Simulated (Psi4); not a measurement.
# [CH5N2]+ (SMILES NC=[NH2+]) at 4 levels

Aim: a comparison of 4 runs (mPW1K/pcseg-3, MP2/def2-SVP, MP3/6-311G*, CCSD(T)/DZ) of [CH5N2]+. 

Program for the calculation: Psi4 1.11.

3 further runs of the same task are left out: 3 set aside as unsound or not needed.

## (1) The molecule

[CH5N2]+: 8 atoms, total charge +1, spin state singlet. As SMILES, `NC=[NH2+]`. Geometry: relaxed at GFN2-xTB. This is one conformer, not always the lowest.

Bond lengths: N1–C2 1.303 Å, C2–N3 1.303 Å, N1–H4 1.014 Å, N1–H5 1.011 Å, C2–H6 1.087 Å, N3–H7 1.011 Å, N3–H8 1.014 Å. Angles: N1–C2–N3 124.5°, N1–C2–H6 117.7°, N3–C2–H6 117.7°, C2–N1–H4 121.8°, C2–N1–H5 121.3°, C2–N3–H7 121.4°, C2–N3–H8 121.8°, H4–N1–H5 116.9°, H7–N3–H8 116.9°.

## (2) The charge distribution at mPW1K/pcseg-3 (density fitting) (run 1)

job.json reads:

```json
{
 "schema_name": "qcschema_input",
 "schema_version": 1,
 "molecule": {
  "schema_name": "qcschema_molecule",
  "schema_version": 2,
  "symbols": ["N", "C", "N", "H", "H", "H", "H", "H"],
  "geometry": [-0.99335343, 1.4883105, -1.28091306, -0.06234206, 0.40852099, 0.72550365, 1.03968952, -1.79231074, 0.74101831, -0.91394714, 0.65526253, -3.0042488, -1.83150366, 3.20240548, -1.18846766, -0.21540988, 1.41347735, 2.51023659, 1.73174502, -2.54657603, 2.35384286, 1.24510275, -2.82907119, -0.8569719],
  "molecular_charge": 1,
  "molecular_multiplicity": 1,
  "fix_com": true,
  "fix_orientation": true
 },
 "driver": "energy",
 "model": {
  "method": "mpw1k",
  "basis": "pcseg-3"
 },
 "keywords": {
  "scf_type": "disk_df",
  "scf_properties": ["MULLIKEN_CHARGES", "ESP_AT_NUCLEI", "DIPOLE", "MULTIPOLE(3)", "MAYER_INDICES"]
 }
}
```

Run with:

```
$ psi4 --qcschema job.json -n 1 --memory 1600MB
```

stdout:

```text
[...]
  Running in c1 symmetry.
[...]
  Nuclear repulsion =   80.055464346797322
[...]
  Multiplicity = 1
[...]
  Nalpha       = 12
  Nbeta        = 12
[...]
    Number of basis functions: 345
[...]
   @DF-RKS iter   1:  -150.24416042687685   -1.79086e-02   1.91945e-03 DIIS/ADIIS
[...]
   @DF-RKS iter   7:  -150.41090415130711   -8.73987e-08   1.62039e-07 DIIS
[...]
    Orbital Energies [Eh]
    ---------------------
    Doubly Occupied:
       1A    -14.949593     2A    -14.949578     3A    -10.824578
       4A     -1.331379     5A     -1.234711     6A     -0.974113
       7A     -0.889991     8A     -0.859116     9A     -0.788657
      10A     -0.723498    11A     -0.704384    12A     -0.565947
[...]
  @DF-RKS Final Energy:  -150.41090415130711
   => Energetics <=
    Nuclear Repulsion Energy =             80.0554643467973222
    One-Electron Energy =                -354.5507655454721316
    Two-Electron Energy =                 136.3839012737518885
    DFT Exchange-Correlation Energy =     -12.2995042263841636
    Empirical Dispersion Energy =           0.0000000000000000
    VV10 Nonlocal Energy =                  0.0000000000000000
    Total Energy =                       -150.4109041513071077
[...]
 Multipole Moments:
 ------------------------------------------------------------------------------------
     Multipole            Electronic (a.u.)      Nuclear  (a.u.)        Total (a.u.)
 ------------------------------------------------------------------------------------
 L = 1.  Multiply by 2.5417464519 to convert [e a0] to [Debye]
 Dipole X            :          0.0378890           -0.0337126            0.0041763
 Dipole Y            :         -0.2459888            0.2186224           -0.0273664
 Dipole Z            :         -0.4366719            0.3881497           -0.0485221
 Magnitude           :                                                    0.0558638
[...]
  Mulliken Charges: (a.u.)
   Center  Symbol    Alpha    Beta     Spin     Total
       1     N     3.64570  3.64570  0.00000 -0.29141
       2     C     2.72363  2.72363  0.00000  0.55274
       3     N     3.64577  3.64577  0.00000 -0.29153
       4     H     0.39063  0.39063  0.00000  0.21873
       5     H     0.37079  0.37079  0.00000  0.25842
       6     H     0.46209  0.46209  0.00000  0.07582
       7     H     0.37076  0.37076  0.00000  0.25847
       8     H     0.39063  0.39063  0.00000  0.21875
   Total alpha = 12.00000, Total beta = 12.00000, Total charge =  1.00000
[...]
```

The result, in JSON:

```text
{
 "driver": "energy",
 "model": {
  "method": "mpw1k",
  "basis": "pcseg-3"
 },
 "success": true,
 "return_result": -150.4109041513071,
 "properties": {
  "calcinfo_nbasis": 345,
  "calcinfo_nmo": 345,
  "calcinfo_nalpha": 12,
  "calcinfo_nbeta": 12,
  "calcinfo_natom": 8,
  "nuclear_repulsion_energy": 80.05546434679732,
  "return_energy": -150.4109041513071,
  "scf_one_electron_energy": -354.55076554547213,
  "scf_two_electron_energy": 136.3839012737519,
  "scf_xc_energy": -12.299504226384164,
  "scf_dipole_moment": [0.00417631403534615, -0.027366397352684202, -0.04852214991803211],
  "scf_total_energy": -150.4109041513071,
  "scf_iterations": 7
 }
}
```

Wall time 21 s (1 thread of Intel Xeon 6975P-C (Granite Rapids), shared host); peak memory 1.1 GiB.

Atomic charges (e):

```csv
atom,Mulliken
N1,-0.291
C2,+0.553
N3,-0.292
H4,+0.219
H5,+0.258
H6,+0.076
H7,+0.258
H8,+0.219
```

## (3) A single-point energy at MP2/def2-SVP (run 2)

ch5n2.py reads:

```python
import psi4

psi4.set_memory('1600 MB')
psi4.set_num_threads(1)
psi4.core.set_output_file('psi4.out', False)

m = psi4.geometry("""
1 1
N     -0.99335343     1.48831050    -1.28091306
C     -0.06234206     0.40852099     0.72550365
N      1.03968952    -1.79231074     0.74101831
H     -0.91394714     0.65526253    -3.00424880
H     -1.83150366     3.20240548    -1.18846766
H     -0.21540988     1.41347735     2.51023659
H      1.73174502    -2.54657603     2.35384286
H      1.24510275    -2.82907119    -0.85697190
units au
symmetry c1
no_reorient
no_com
""")

psi4.set_options({
    'basis': 'def2-SVP',
    'puream': True,
    'e_convergence': 1e-09,
    'd_convergence': 1e-08,
    'scf_type': 'pk',
    'num_frozen_docc': 3,
    'mp2_type': 'conv',
})

E = psi4.energy('mp2')
print('E =', round(E, 9))
```

Run with:

```
$ python ch5n2.py
```

psi4.out:

```text
[...]
  Running in c1 symmetry.
[...]
  Nuclear repulsion =   80.055464346797322
[...]
  Multiplicity = 1
[...]
  Nalpha       = 12
  Nbeta        = 12
[...]
    Number of basis functions: 67
[...]
   @RHF iter   1:  -149.29587722417892   -7.30084e-02   5.06028e-03 DIIS/ADIIS
[...]
   @RHF iter  10:  -149.36237567821371   -6.96332e-12   7.62464e-09 DIIS
[...]
    Orbital Energies [Eh]
    ---------------------
    Doubly Occupied:
       1A    -15.834949     2A    -15.834924     3A    -11.599014
       4A     -1.531648     5A     -1.418384     6A     -1.112531
       7A     -1.015702     8A     -0.980444     9A     -0.900174
      10A     -0.833657    11A     -0.803734    12A     -0.649227
[...]
  @RHF Final Energy:  -149.36237567821371
   => Energetics <=
    Nuclear Repulsion Energy =             80.0554643467973222
    One-Electron Energy =                -353.8069021259383362
    Two-Electron Energy =                 124.3890621009273332
    Total Energy =                       -149.3623756782137093
[...]
 Multipole Moments:
 ------------------------------------------------------------------------------------
     Multipole            Electronic (a.u.)      Nuclear  (a.u.)        Total (a.u.)
 ------------------------------------------------------------------------------------
 L = 1.  Multiply by 2.5417464519 to convert [e a0] to [Debye]
 Dipole X            :          0.0312293           -0.0337126           -0.0024833
 Dipole Y            :         -0.2023925            0.2186224            0.0162299
 Dipole Z            :         -0.3592415            0.3881497            0.0289083
 Magnitude           :                                                    0.0332455
[...]
	SCS-MP2 Total Energy (a.u.)        :  -149.81757686803036
	SOS-MP2 Total Energy (a.u.)        :  -149.78006860178402
	SCSN-MP2 Total Energy (a.u.)       :  -149.56041932399432
[...]
	SOS-PI-MP2 Total Energy (a.u.)     :  -149.84968408904572
[...]
	MP2 Total Energy (a.u.)            :  -149.82297791326127
[...]
```

Standard output:

```text
E = -149.822977913
```

It took 2.1 s on 1 thread of Intel Xeon 6975P-C (Granite Rapids), shared host; peak memory 0.27 GiB.

## (4) The energy at MP3/6-311G(d) (density fitting, density fitting for correlation) (run 3)

Edit job.json of step 2 so:

```diff
@@ -9,5 +9,3 @@
   "molecular_charge": 1,
-  "molecular_multiplicity": 1,
-  "fix_com": true,
-  "fix_orientation": true
+  "molecular_multiplicity": 1
  },
@@ -15,8 +13,14 @@
  "model": {
-  "method": "mpw1k",
-  "basis": "pcseg-3"
+  "method": "mp3",
+  "basis": "6-311G*"
  },
  "keywords": {
-  "scf_type": "disk_df",
-  "scf_properties": ["MULLIKEN_CHARGES", "ESP_AT_NUCLEI", "DIPOLE", "MULTIPOLE(3)", "MAYER_INDICES"]
+  "reference": "rhf",
+  "scf_type": "df",
+  "freeze_core": true,
+  "mp_type": "df",
+  "diis": false,
+  "guess": "sad",
+  "basis_guess": "STO-3G",
+  "maxiter": 60
  }
```

Run with:

```
$ psi4 --qcschema job.json -n 1 --memory 1600MB
```

stdout:

```text
[...]
  Running in c1 symmetry.
[...]
  Nuclear repulsion =   80.055464346797322
[...]
  Multiplicity = 1
[...]
  Nalpha       = 12
  Nbeta        = 12
[...]
    Number of basis functions: 20
[...]
   @DF-RHF iter   1:  -147.58128366394837   -1.69663e+00   9.95623e-03 ADIIS
[...]
   @DF-RHF iter  17:  -149.49712259679436   -7.67386e-13   6.37573e-09
[...]
    Orbital Energies [Eh]
    ---------------------
    Doubly Occupied:
       1A    -15.829935     2A    -15.829903     3A    -11.594568
       4A     -1.544414     5A     -1.431744     6A     -1.120001
       7A     -1.015633     8A     -0.978467     9A     -0.899906
      10A     -0.833142    11A     -0.799893    12A     -0.645972
[...]
  @DF-RHF Final Energy:  -149.49712259679436
   => Energetics <=
    Nuclear Repulsion Energy =             80.0554643467973222
    One-Electron Energy =                -354.0580145228718152
    Two-Electron Energy =                 124.5054275792801093
    Total Energy =                       -149.4971225967943553
[...]
 Multipole Moments:
 ------------------------------------------------------------------------------------
     Multipole            Electronic (a.u.)      Nuclear  (a.u.)        Total (a.u.)
 ------------------------------------------------------------------------------------
 L = 1.  Multiply by 2.5417464519 to convert [e a0] to [Debye]
 Dipole X            :         -0.0127483            0.0124325           -0.0003158
 Dipole Y            :          0.0832036           -0.0810730            0.0021306
 Dipole Z            :          0.1478472           -0.1439795            0.0038677
 Magnitude           :                                                    0.0044270
[...]
	DF-MP2 Total Energy (a.u.)         :  -149.95978816256340
[...]
	DF-MP3 Total Energy (a.u.)         :  -149.97803903319908
[...]
```

The result, in JSON:

```text
{
 "driver": "energy",
 "model": {
  "method": "mp3",
  "basis": "6-311G*"
 },
 "success": true,
 "return_result": -149.97803903319908,
 "properties": {
  "calcinfo_nbasis": 69,
  "calcinfo_nmo": 69,
  "calcinfo_nalpha": 12,
  "calcinfo_nbeta": 12,
  "calcinfo_natom": 8,
  "nuclear_repulsion_energy": 80.05546434679732,
  "return_energy": -149.97803903319908,
  "scf_one_electron_energy": -354.0580145228718,
  "scf_two_electron_energy": 124.50542757928011,
  "scf_dipole_moment": [-0.0003157993864494821, 0.0021305660915657554, 0.003867676721181157],
  "scf_total_energy": -149.49712259679436,
  "scf_iterations": 17,
  "mp2_singles_energy": 0.0,
  "mp2_doubles_energy": -0.4626655657690435,
  "mp2_correlation_energy": -0.4626655657690435,
  "mp2_total_energy": -149.9597881625634
 }
}
```

Wall time 2.1 s (1 thread of Intel Xeon 6975P-C (Granite Rapids), shared host); peak memory 0.23 GiB.

## (5) A single-point energy at CCSD(T)/DZ (DKH3, Cartesian functions) (run 4)

run_ase.py reads:

```python
import numpy as np
from ase.calculators.psi4 import Psi4
from ase import Atoms

a = Atoms(['N', 'C', 'N', 'H', 'H', 'H', 'H', 'H'], positions=[
    [-0.525660, 0.787580, -0.677830],
    [-0.032990, 0.216180, 0.383920],
    [0.550180, -0.948450, 0.392130],
    [-0.483640, 0.346750, -1.589780],
    [-0.969190, 1.694640, -0.628910],
    [-0.113990, 0.747980, 1.328360],
    [0.916400, -1.347590, 1.245600],
    [0.658880, -1.497080, -0.453490],
])
calc = Psi4(atoms=a, method='ccsd(t)', basis='DZ', memory='1600MB', num_threads=1, charge=1, multiplicity=1, label='psi4-calc')
calc.psi4.set_options({'scf_type': 'pk', 'relativistic': 'dkh', 'dkh_order': 3})
a.calc = calc

print(f'energy: {a.get_potential_energy():.6f} eV')
```

Run with:

```
$ python run_ase.py
```

psi4-calc.dat:

```text
[...]
  Running in c1 symmetry.
[...]
  Nuclear repulsion =   80.055464256465740
[...]
  Multiplicity = 1
[...]
  Nalpha       = 12
  Nbeta        = 12
[...]
    Number of basis functions: 40
[...]
   @RHF iter   1:  -149.44388945273585   -6.23285e-02   7.84974e-03 ADIIS/DIIS
[...]
   @RHF iter  11:  -149.50052545286999    1.70530e-13   1.34867e-09 DIIS
[...]
    Orbital Energies [Eh]
    ---------------------
    Doubly Occupied:
       1A    -15.838633     2A    -15.838599     3A    -11.619332
       4A     -1.556428     5A     -1.436960     6A     -1.124574
       7A     -1.023395     8A     -0.982579     9A     -0.900684
      10A     -0.833585    11A     -0.806806    12A     -0.646292
[...]
  @RHF Final Energy:  -149.50052545286999
   => Energetics <=
    Nuclear Repulsion Energy =             80.0554642564657399
    One-Electron Energy =                -353.8962456601179838
    Two-Electron Energy =                 124.3402559507822787
    Total Energy =                       -149.5005254528699936
[...]
 Multipole Moments:
 ------------------------------------------------------------------------------------
     Multipole            Electronic (a.u.)      Nuclear  (a.u.)        Total (a.u.)
 ------------------------------------------------------------------------------------
 L = 1.  Multiply by 2.5417464519 to convert [e a0] to [Debye]
 Dipole X            :         -0.0142286            0.0124325           -0.0017960
 Dipole Y            :          0.0929067           -0.0810730            0.0118337
 Dipole Z            :          0.1650827           -0.1439795            0.0211031
 Magnitude           :                                                    0.0242612
[...]
      * MP2 total energy                      = -149.826671263248869
[...]
      * CCSD total energy                     = -149.854651533115572
[...]
      * CCSD(T) total energy                  = -149.862136272434185
```

The script printed:

```text
energy: -4077.956441 eV
```

It took 2.6 s on 1 thread of Intel Xeon 6975P-C (Granite Rapids), shared host; peak memory 0.21 GiB.

## (6) All runs side by side

```csv
run,level,task,integrals,energy (Eh),HOMO energy (eV),LUMO energy (eV),HOMO–LUMO gap (eV),wall time
1,mPW1K/pcseg-3 (density fitting),properties,disk_df,-150.410904,-15.40,-5.47,9.93,21 s
2,MP2/def2-SVP,energy,pk,-149.822978,-17.67,-1.64,16.03,2.1 s
3,"MP3/6-311G* (density fitting, density fitting for correlation)",energy,df,-149.978039,-17.58,-1.57,16.00,2.1 s
4,"CCSD(T)/DZ (DKH3, Cartesian functions)",energy,pk,-149.862136,-17.59,-1.99,15.60,2.6 s
```

## (7) Outcome

| quantity | value |
| --- | --- |
| run 4: total energy | -149.86214 Eh |
| run 4: HOMO energy (Hartree–Fock orbitals) | -17.59 eV |
| run 4: LUMO energy (Hartree–Fock orbitals) | -1.99 eV |
| run 4: HOMO–LUMO gap (Hartree–Fock orbitals) | 15.60 eV |
| run 4: correlation energy | -361.6 mEh |
| run 4: (T) correction | -7.48 mEh |
| run 4: T1 diagnostic | 0.014 |

All runs together took 28 s, the longest 21 s.
